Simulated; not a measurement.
in.yaml

```yaml
crystal:
  periodic: [false, false, false]
  atoms:
    - {symbol: N, position_ang: [0.000000, 0.000000, 0.163633]}
    - {symbol: Li, position_ang: [0.000000, 0.000000, -1.946267]}
    - {symbol: H, position_ang: [0.000000, 0.000000, 1.782633]}
basis:
  gaussian: {orbitals: 6-31G}
magnetization: {spin_polarized: true, initial_magnetization: 3}
correlation: {method: ccsdtq, electrons: outside_noble_gas}
```

```sh
$ dft run in.yaml --threads 1 --pin off --events-out ev --progress --plain --max-ram 2393MiB
```

Output:

```
437 factors; integrals over basis functions are off by at most 1.6e-7 eV
mean field evaluation 1: about -1694.5132 eV, gradient 6.7e0 eV
mean field evaluation 2: about -1694.5248 eV, gradient 6.7e0 eV
mean field evaluation 4: about -1694.9942 eV, gradient 1.1e0 eV
mean field evaluation 8: about -1695.0558 eV, gradient 1.7e-1 eV
mean field evaluation 16: about -1694.9251 eV, gradient 2.0e0 eV
mean field evaluation 32: about -1695.5996 eV, gradient 7.8e-7 eV
mean field evaluation 64: about -1695.0578 eV, gradient 9.0e-3 eV
mean field evaluation 96: about -1694.2476 eV, gradient 2.2e0 eV
mean field evaluation 128: about -1693.1012 eV, gradient 2.1e-1 eV
mean field evaluation 160: about -1688.8283 eV, gradient 1.0e1 eV
...
mean field -1695.59964220 eV, -62.3121375320 hartree, gradient 8.0e-7 eV, S^2 4.295411; 11 other end points of the search recorded, 0 dependent functions left out
determinant -1695.59964220 eV, -62.3121375320 hartree, with singles and doubles -1697.62534320 eV, -62.3865806707 hartree
determinant -1695.05783546 eV, -62.2922265016 hartree, with singles and doubles -1697.56781509 eV, -62.3844665517 hartree
determinant -1694.97384950 eV, -62.2891400746 hartree, with singles and doubles -1697.69481380 eV, -62.3891336682 hartree
determinant -1693.92112559 eV, -62.2504531844 hartree, with singles and doubles -1695.81799078 eV, -62.3201616945 hartree
determinant -1693.12721022 eV, -62.2212773327 hartree, with singles and doubles -1694.91423088 eV, -62.2869491308 hartree
determinant -1693.10533301 eV, -62.2204733601 hartree, with singles and doubles -1695.17490512 eV, -62.2965287325 hartree
determinant -1695.59964220 eV, -62.3121375320 hartree, with singles and doubles -1697.66529899 eV, -62.3880490189 hartree
determinant -1695.05783546 eV, -62.2922265016 hartree, with singles and doubles -1697.70064099 eV, -62.3893478136 hartree
determinant -1694.97384950 eV, -62.2891400746 hartree, with singles and doubles -1697.71993603 eV, -62.3900568932 hartree
2 core orbitals not correlated: weight in the atoms' cores, before any rotation towards them, 1.000 or more for the frozen orbitals, at most 0.000 for the correlated occupied ones
reference -1694.97384950 eV, -62.2891400746 hartree; 5, 2 occupied and 13, 16 virtual orbitals, 437 factors
second order -2.03002321 eV of doubles, -0.00000000 eV of singles
...
cycle  18  -2.82450601 eV  change   -6.8e-6 eV  update   1.3e-5
cycle  19  -2.82450344 eV  change    2.6e-6 eV  update   7.4e-6
cycle  20  -2.82449563 eV  change    7.8e-6 eV  update   5.3e-6
cycle  21  -2.82448821 eV  change    7.4e-6 eV  update   4.3e-6
cycle  22  -2.82448324 eV  change    5.0e-6 eV  update   3.4e-6
cycle  23  -2.82448198 eV  change    1.3e-6 eV  update   2.2e-6
cycle  24  -2.82448249 eV  change   -5.2e-7 eV  update   1.2e-6
cycle  25  -2.82448285 eV  change   -3.6e-7 eV  update   6.5e-7
cycle  26  -2.82448297 eV  change   -1.1e-7 eV  update   4.4e-7
cycle  27  -2.82448299 eV  change   -2.4e-8 eV  update   3.0e-7
WARN: these amplitudes may be one of several solutions (largest doubles amplitude 0.16, level shift 2.96 eV)
Total energy: -1697.79833249 eV, -62.3929379100 hartree
```

The determinant lies 0.63 eV above the lowest one of its kind in the log. The T1 diagnostic is 0.067.

For the same geometry and basis full CI lies 3.0 meV higher. The program flagged this run's energy as in doubt.

Ran on 1 thread of Arm Neoverse V2, shared host: 25 s wall, 0.22 GiB peak host memory.
